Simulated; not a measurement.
Chalcopyrite AgAlS2, relaxed (plane waves) with several semilocal functionals. Each gives its own volume and its own bulk modulus:

```tsv
level	V0 (Å³/atom)	bulk modulus B0 (GPa)	ln V0	ln B0
LDA	20.057	82.43	2.9986	4.4119
r²SCAN	21.228	70.14	3.0553	4.2505
PBE	21.659	63.60	3.0754	4.1526
```

Question: Fit a straight line to ln B0 against ln V0. What does it predict for PBEsol, whose volume is 20.682 Å³/atom?

Answer: With x = ln V0 and y = ln B0: means 3.04310 and 4.27167; Σ(Δx Δy) = -0.01034, Σ(Δx²) = 0.003172, so the slope is -3.26. At x = 3.0293 the line gives y = 4.27167 + (-3.26) × (3.0293 − 3.04310) = 4.3167, or 74.94 GPa. The run with PBEsol gives 74.40 GPa, -0.7 % from the line. The rows used scatter about it by up to 1.9 %, while the largest value lies 30 % above the smallest. For comparison, PBE's own equation of state has B′ = 4.8, the slope −d ln B/d ln V at a fixed functional; the two needn't agree, since functionals also differ at one volume.

The program's density-functional and Hartree–Fock values are scalar-relativistic unless marked +SOC, with PAW data made under PBE.

The program is an electronic-structure code.
